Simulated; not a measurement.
Compare A (`CCC(=O)S`) with its isomer B (`C1CSCO1`).

Computed with an electronic-structure code on PBE0-D4/def2-TZVP structures; ΔE is electronic, products minus reactants. CCSD(T)/CBS adds triple-zeta CCSD(T) − MP2 to the extrapolated MP2 energy (def2 sets, frozen cores). Functionals use def2-TZVPP. B3LYP here is the variant with VWN-RPA as its local correlation; programs differ in this. Each species was taken in one conformer, which may not be the lowest.

(1) Which is lower in electronic energy at CCSD(T)/CBS, and by how much? (An estimate is asked.)

(2) Give E(B) − E(A) in kcal/mol with HF/def2-TZVPP, PBE0-D4, MP2/def2-TZVPP, ωB97M-V, r2SCAN-D4, CCSD(T)/def2-TZVPP, B3LYP. (Estimate.)

Largest T1 diagnostic: 0.014.

Results:

(1) Computed: A, by 14.7 kcal/mol.

(2) Computed: HF/def2-TZVPP 17.5, PBE0-D4 14.3, MP2/def2-TZVPP 15.3, ωB97M-V 15.2, r2SCAN-D4 18.2, CCSD(T)/def2-TZVPP 15.6, B3LYP 19.4. None reverses the order clearly.

In def2-TZVPP, CCSD(T) changes the Hartree–Fock value by −1.9 kcal/mol (the triples alone add +0.5 kcal/mol) and MP2 changes it by −2.2 kcal/mol. From PBE to PBE0 (25 % exact exchange), in def2-TZVPP and without D4, E(B) − E(A) moves by −3.4 kcal/mol.

Wall-clock times of runs on species here (11 atoms): PBE0-D4/def2-TZVPP single point (2 runs), 2.6 to 5.5 s each; B97M-V/def2-TZVPP single point, 12 s; PBE0-D4/def2-TZVP relaxation (2 runs), 33 to 40 s each; CCSD(T)/def2-TZVPP single point (2 runs), 2.4 to 3.2 min each. They ran on 4 threads of Arm Neoverse V1 or Arm Neoverse V2. The hosts were shared, and the program was a development build.
